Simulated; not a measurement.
H$_{6}$Si$_{2}$, charge +2, singlet, at a GFN2-xTB geometry of the parent state (a state made from the parent by changing its charge); R2SCAN/3-21G.

The input:
Input:
```yaml
crystal:
  periodic: [false, false, false]
  atoms:
    - {symbol: Si, position_ang: [0.01894810, -0.00753804, 1.34261774]}
    - {symbol: Si, position_ang: [-0.01894810, 0.00753804, -1.34261774]}
    - {symbol: H, position_ang: [0.04238232, 1.42341562, 1.61366679]}
    - {symbol: H, position_ang: [-1.22761254, -0.70825227, 1.61962187]}
    - {symbol: H, position_ang: [1.25322158, -0.74221207, 1.58441968]}
    - {symbol: H, position_ang: [-0.01132274, -1.42350399, -1.61410563]}
    - {symbol: H, position_ang: [-1.26883003, 0.71535561, -1.58435019]}
    - {symbol: H, position_ang: [1.21216140, 0.73519710, -1.61925253]}
basis:
  gaussian:
    orbitals: 3-21G.json
hamiltonian:
  xc: r2scan
total_charge: 2
```
The basis file holds 3-21G in the JSON format of the Basis Set Exchange.

What the program printed (banner, timings and long lists left out):

```
Functional definition: r2SCAN
412 factors; integrals over basis functions are off by at most 2.8e-4 eV
mean field evaluation 1: about -15739.0609 eV, gradient 8.7e0 eV
mean field evaluation 2: about -15739.3475 eV, gradient 2.8e0 eV
mean field evaluation 4: about -15739.3721 eV, gradient 1.8e-1 eV
mean field evaluation 8: about -15739.3300 eV, gradient 1.8e-3 eV
mean field -15739.33002732 eV, -578.4097100028 hartree, gradient 2.8e-5 eV, S^2 0.000000; 0 other end points of the search recorded, 0 dependent functions left out
reference -15739.33003585 eV, -578.4097103163 hartree; 16, 16 occupied and 22, 22 virtual orbitals, 412 factors
Total energy: -15739.33003585 eV, -578.4097103163 hartree
```
